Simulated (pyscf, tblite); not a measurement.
# Routes from AsH₂• (SMILES [AsH2]) + SiH₄ (SMILES [SiH4])

Candidate steps break at most two bonds and form at most two. Each was searched with GFN2-xTB (tblite) first. Single points on ωB97X-D3(BJ)/def2-SVP structures (PySCF, gas phase). Correlated levels are frozen-core, on RHF or UHF. ΔMP2 is the change of the MP2 total energy from the triple- to the quadruple-zeta basis. Energies: CCSD(T)/def2-TZVPP + ΔMP2(QZVPP), eV, from the separated reactants, doublet surface.

| products | type | ΔE‡ | ΔE | ΔG‡ 298 K | ΔG‡ 900 K | ν‡ (cm⁻¹) |
|---|---|---|---|---|---|---|
| H₃Si–AsH₂ + H• | substitution at Si | 1.38 | +1.20 | 1.69 | 2.39 | 503i |
| AsH₃ + SiH₃• | hydrogen shift from Si to As, with Si and As at bonding distance | 1.80 | +0.72 | 2.09 | 2.80 | 833i |

Candidates for which no direct saddle was found, with how the search ended (this doesn't prove that none exists):
- AsH₃ + SiH₂ + H: search ended on a saddle between other species
- •H₂Si–AsH₂ + H₂: search ended on a saddle between other species
- AsH + H₂ + SiH₃: search ended without exactly one imaginary mode

Plain bond fissions and candidates not yet searched are not listed, and one of them may be faster. Each barrier is that of the saddle found; lower ones may exist. In particular, the saddle to AsH₃ + SiH₃• is not that of direct hydrogen abstraction, in which H passes between a well-separated Si and As. That path is missing here and should have a lower barrier, so the table doesn't show which products form faster. The CCSD(T) − MP2 part came from the unnamed code, without density fitting, on the same reference. The frozen core leaves the outer d or s,p core shells of the metals and heavy elements correlated in the MP2 and CC values, and def2-TZVPP describes them poorly, which can shift differences by a few kcal/mol. Elements up to Kr have no core potential and no relativistic terms here.
